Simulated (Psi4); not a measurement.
**One shape, several levels: AlH2SF (SMILES [F][AlH][SH])**

Wanted: a comparison of 4 runs (MP2/3-21G, MP2/pcseg-1, UMP2/DZP, CCSD(T)/def2-SVP) of AlH2SF. 

The calculation is run with Psi4 1.11.

## (1) Starting point

AlH2SF has 5 atoms, charge 0, and is taken as a singlet. SMILES: `[F][AlH][SH]`. The shape is that of a PBE0-D4/def2-TZVP optimisation. This is one conformer, not always the lowest.

Bond lengths: F1–Al2 1.645 Å, Al2–S3 2.169 Å, Al2–H4 1.569 Å, S3–H5 1.345 Å. Angles: F1–Al2–S3 116.3°, F1–Al2–H4 119.8°, S3–Al2–H4 123.9°, Al2–S3–H5 91.6°.

## (2) A single-point energy at MP2/3-21G (run 1)

Input file job.dat:

```
memory 1600 MB

molecule system {
  F     -1.203500    -1.535800     0.877500
  Al    -0.513900    -0.309100     0.024800
  S      1.536100     0.182600     0.533500
  H     -1.341100     0.430400    -1.085200
  H      1.572300     1.158200    -0.392100
  symmetry c1
  no_reorient
  no_com
}

set globals {
  basis 3-21G
  reference rhf
  puream true
  e_convergence 1e-09
  d_convergence 1e-08
  scf_type pk
  num_frozen_docc 11
  mp2_type conv
}

energy_value, wavefunction = energy('mp2', return_wfn=True)
```

Command:

```console
$ psi4 job.dat job.out -n 1
```

job.out:

```text
[...]
  Running in c1 symmetry.
[...]
  Nuclear repulsion =  130.763162013636190
[...]
  Multiplicity = 1
[...]
  Nalpha       = 20
  Nbeta        = 20
[...]
    Number of basis functions: 39
[...]
   @RHF iter   1:  -736.24732507434931   -7.99325e-01   9.97237e-03 ADIIS/DIIS
[...]
   @RHF iter  10:  -736.31971210840436   -4.66116e-12   7.99220e-09 DIIS
[...]
  @RHF Final Energy:  -736.31971210840436
   => Energetics <=
    Nuclear Repulsion Energy =            130.7631620136361903
    One-Electron Energy =               -1283.7663488304083330
    Two-Electron Energy =                 416.6834747083677826
    Total Energy =                       -736.3197121084042465
[...]
 Multipole Moments:
 ------------------------------------------------------------------------------------
     Multipole            Electronic (a.u.)      Nuclear  (a.u.)        Total (a.u.)
 ------------------------------------------------------------------------------------
 L = 1.  Multiply by 2.5417464519 to convert [e a0] to [Debye]
 Dipole X            :        -14.1778178           13.7885756           -0.3892422
 Dipole Y            :         25.8618587          -25.1906162            0.6712426
 Dipole Z            :        -29.7071884           28.8723696           -0.8348188
 Magnitude           :                                                    1.1397362
[...]
	SCS-MP2 Total Energy (a.u.)        :  -736.52763234252245
	SOS-MP2 Total Energy (a.u.)        :  -736.51143570978309
	SCSN-MP2 Total Energy (a.u.)       :  -736.40523032926797
[...]
	SOS-PI-MP2 Total Energy (a.u.)     :  -736.54338964334613
[...]
	MP2 Total Energy (a.u.)            :  -736.52807167443791
[...]
```

Run time: 2.4 s. Hardware: 1 thread of Intel Xeon Platinum 8259CL at 2.50GHz (Skylake/Cascade Lake), shared host; peak memory 0.19 GiB.

## (3) The energy at MP2/pcseg-1 (run 2)

Input file alfh2s.xyz:

```xyz
5
AlFH2S
F     -1.203500    -1.535800     0.877500
Al    -0.513900    -0.309100     0.024800
S      1.536100     0.182600     0.533500
H     -1.341100     0.430400    -1.085200
H      1.572300     1.158200    -0.392100
```

Input file calc.py:

```python
import psi4

psi4.set_memory('1600 MB')
psi4.set_num_threads(1)
psi4.set_output_file('run.log', False)

with open('alfh2s.xyz') as f:
    atoms = ''.join(f.readlines()[2:])
molecule = psi4.geometry('0 1\n' + atoms + 'symmetry c1\nno_reorient\nno_com')

psi4.set_options({
    'basis': 'pcseg-1',
    'reference': 'rhf',
    'puream': True,
    'e_convergence': 1e-09,
    'd_convergence': 1e-08,
    'scf_type': 'pk',
    'num_frozen_docc': 11,
    'mp2_type': 'conv',
})

energy_value, wavefunction = psi4.energy('mp2', return_wfn=True)
print(f'total energy {energy_value:.8f} hartree = {energy_value * 27.211386:.5f} eV')
```

Command:

```console
$ python calc.py
```

run.log:

```text
[...]
  Running in c1 symmetry.
[...]
  Nuclear repulsion =  130.763162013636190
[...]
  Multiplicity = 1
[...]
  Nalpha       = 20
  Nbeta        = 20
[...]
    Number of basis functions: 60
[...]
   @RHF iter   1:  -740.01295819482675   -7.99948e-01   6.79619e-03 ADIIS/DIIS
[...]
   @RHF iter  11:  -740.08906702511024   -3.29692e-12   4.03271e-09 DIIS
[...]
  @RHF Final Energy:  -740.08906702511024
   => Energetics <=
    Nuclear Repulsion Energy =            130.7631620136361903
    One-Electron Energy =               -1288.3514963839315897
    Two-Electron Energy =                 417.4992673451851601
    Total Energy =                       -740.0890670251101255
[...]
 Multipole Moments:
 ------------------------------------------------------------------------------------
     Multipole            Electronic (a.u.)      Nuclear  (a.u.)        Total (a.u.)
 ------------------------------------------------------------------------------------
 L = 1.  Multiply by 2.5417464519 to convert [e a0] to [Debye]
 Dipole X            :        -13.8872596           13.7885756           -0.0986840
 Dipole Y            :         25.8830797          -25.1906162            0.6924636
 Dipole Z            :        -29.5882033           28.8723696           -0.7158337
 Magnitude           :                                                    1.0008308
[...]
	SCS-MP2 Total Energy (a.u.)        :  -740.45423220951147
	SOS-MP2 Total Energy (a.u.)        :  -740.42304454000850
	SCSN-MP2 Total Energy (a.u.)       :  -740.25373792008611
[...]
	SOS-PI-MP2 Total Energy (a.u.)     :  -740.47870745915827
[...]
	MP2 Total Energy (a.u.)            :  -740.46094462936776
[...]
```

On the terminal:

```text
total energy -740.46094463 hartree = -20148.96858 eV
```

Run time: 3.3 s. Hardware: 1 thread of Intel Xeon Platinum 8259CL at 2.50GHz (Skylake/Cascade Lake), shared host; peak memory 0.24 GiB.

Run 3 isn't shown in full; the table further down has it.

## (4) A single-point energy at CCSD(T)/def2-SVP (run 4)

Input file calc.py:

```python
import psi4

psi4.set_memory('1600 MB')
psi4.set_num_threads(1)
psi4.set_output_file('run.log', False)

molecule = psi4.geometry("""
F
Al 1 1.64543
S 2 2.16865 1 116.33657
H 2 1.569465 1 119.79481 3 -179.99841
H 3 1.345303 2 91.63141 4 -0.05407
units angstrom
symmetry c1
""")

options = {'reference': 'rhf', 'puream': True, 'e_convergence': 1e-09, 'd_convergence': 1e-08, 'scf_type': 'pk', 'num_frozen_docc': 11}
psi4.set_options(options)

e = psi4.energy("ccsd(t)/def2-SVP")
print('E =', round(e, 9))
```

Command:

```console
$ python calc.py
```

run.log:

```text
[...]
  Running in c1 symmetry.
[...]
  Nuclear repulsion =  130.763163134140797
[...]
  Multiplicity = 1
[...]
  Nalpha       = 20
  Nbeta        = 20
[...]
    Number of basis functions: 60
[...]
   @RHF iter   1:  -739.81699730671164   -8.20719e-01   6.49949e-03 ADIIS/DIIS
[...]
   @RHF iter  11:  -739.88631075938554   -2.61480e-12   4.04744e-09 DIIS
[...]
  @RHF Final Energy:  -739.88631075938554
   => Energetics <=
    Nuclear Repulsion Energy =            130.7631631341407967
    One-Electron Energy =               -1288.1851279681459346
    Two-Electron Energy =                 417.5356540746196856
    Total Energy =                       -739.8863107593854238
[...]
 Multipole Moments:
 ------------------------------------------------------------------------------------
     Multipole            Electronic (a.u.)      Nuclear  (a.u.)        Total (a.u.)
 ------------------------------------------------------------------------------------
 L = 1.  Multiply by 2.5417464519 to convert [e a0] to [Debye]
 Dipole X            :         -0.0007838            0.0011172            0.0003334
 Dipole Y            :          0.4572566           -0.0456184            0.4116382
 Dipole Z            :         -3.5729269            4.3554477            0.7825208
 Magnitude           :                                                    0.8841860
[...]
      * MP2 total energy                      = -740.266027309630772
[...]
      * CCSD total energy                     = -740.293225561890381
[...]
      * CCSD(T) total energy                  = -740.301013161098695
```

On the terminal:

```text
E = -740.301013161
```

Run time: 6.6 s. Hardware: 1 thread of Intel Xeon Platinum 8259CL at 2.50GHz (Skylake/Cascade Lake), shared host; peak memory 0.25 GiB.

## (5) All runs side by side

| run | level | integrals | fitting correlation | energy (Eh) | HOMO energy (eV) | LUMO energy (eV) | HOMO–LUMO gap (eV) | wall time |
| --- | --- | --- | --- | --- | --- | --- | --- | --- |
| 1 | MP2/3-21G | pk | none | -736.528072 | -10.98 | 1.59 | 12.57 | 2.4 s |
| 2 | MP2/pcseg-1 | pk | none | -740.460945 | -10.89 | 1.44 | 12.33 | 3.3 s |
| 3 | UMP2/DZP (density fitting, density fitting for correlation, Cartesian functions) | df | density fitting | -740.526957 | -10.78 | 1.93 | 12.70 | 2.5 s |
| 4 | CCSD(T)/def2-SVP | pk | none | -740.301013 | -10.75 | 1.95 | 12.70 | 6.6 s |

## (6) Outcome

| quantity | value |
| --- | --- |
| run 4: total energy | -740.30101 Eh |
| run 4: HOMO energy (Hartree–Fock orbitals) | -10.75 eV |
| run 4: LUMO energy (Hartree–Fock orbitals) | 1.95 eV |
| run 4: HOMO–LUMO gap (Hartree–Fock orbitals) | 12.70 eV |
| run 4: correlation energy (11 core orbitals frozen) | -414.7 mEh |
| run 4: (T) correction | -7.79 mEh |
| run 4: T1 diagnostic | 0.013 |

All runs together took 15 s, the longest 6.6 s.
